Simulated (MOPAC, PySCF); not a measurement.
C3H8O, SMILES `CCCO` (C–C–C–O torsion -180°, C–C–O–H torsion 180°), neutral singlet in the gas phase. 

Cartesian coordinates (Å):
SMILES: CCCO
```xyz
12

C     -1.5357    -0.0429     0.2658
C     -0.2044     0.6160    -0.0484
C      0.9273    -0.3819    -0.1056
O      2.1231     0.3110    -0.4014
H     -1.5095    -0.5529     1.2328
H     -1.8015    -0.7852    -0.4920
H     -2.3412     0.6928     0.3031
H     -0.2541     1.1393    -1.0081
H      0.0363     1.3703     0.7070
H      1.0048    -0.9058     0.8588
H      0.7114    -1.1392    -0.8740
H      2.8436    -0.3215    -0.4382
```
Charge 0, spin multiplicity 1.

All levels are single points at this geometry (PBE0-D3(BJ)/def2-TZVP); Pople sets use spherical d functions. Orbital energies aren't observables, and empty levels follow the basis.

B3LYP/3-21G in PySCF gives dipole (D) = 1.58.

### Question
Estimate the dipole (D) from each of these levels: PBE-D3(BJ)/def2-TZVP in PySCF; ωB97X-D3(BJ)/def2-TZVP in PySCF; B3LYP/6-311+G** in PySCF; B3LYP/6-31G* in PySCF; BP86/6-31G* in PySCF; M06-2X/6-31G* in PySCF; PBE/6-31G* in PySCF; SVWN5/6-31G* in PySCF; AM1 in MOPAC; PM3 in MOPAC; PM6 in MOPAC; PM7 in MOPAC.

### Answer

```
level                            dipole (D)
-------------------------------  ----------
PBE-D3(BJ)/def2-TZVP in PySCF          1.39
ωB97X-D3(BJ)/def2-TZVP in PySCF        1.50
B3LYP/6-311+G** in PySCF               1.62
B3LYP/6-31G* in PySCF                  1.46
BP86/6-31G* in PySCF                   1.40
M06-2X/6-31G* in PySCF                 1.52
PBE/6-31G* in PySCF                    1.39
SVWN5/6-31G* in PySCF                  1.44
AM1 in MOPAC                           1.53
PM3 in MOPAC                           1.42
PM6 in MOPAC                           2.01
PM7 in MOPAC                           1.94
```
